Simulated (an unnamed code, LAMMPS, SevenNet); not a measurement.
# Ge (P6₃/mmc, No. 194, 4 atoms in the cell; start mp-1007760; another form than the element's usual one): properties by level of theory

```csv
level (code),lattice constant a (Å),c axis length (Å)
SevenNet-0,4.045,[?]
SNAP Ge_Zuo_JPCA2020.snap (LAMMPS),4.170,6.883
PBE-D3(BJ) (unnamed code),4.014,[?]
```

Question: Fill in the missing entries.

Answer: 
- SevenNet-0, c axis length (Å): 6.722
- PBE-D3(BJ) (unnamed code), c axis length (Å): 6.625

Caveats: the relaxation could not lower the start's symmetry, so the cell can be a saddle point above a distorted one (SevenNet-0, SNAP Ge_Zuo_JPCA2020.snap, PBE-D3(BJ)). The unnamed code's density-functional and Hartree–Fock values are scalar-relativistic unless marked +SOC, with PAW data made under PBE.

The computed numbers hold no vibrational or temperature effects.

A start named mp-… is a Materials Project structure, which need not be a measured phase.
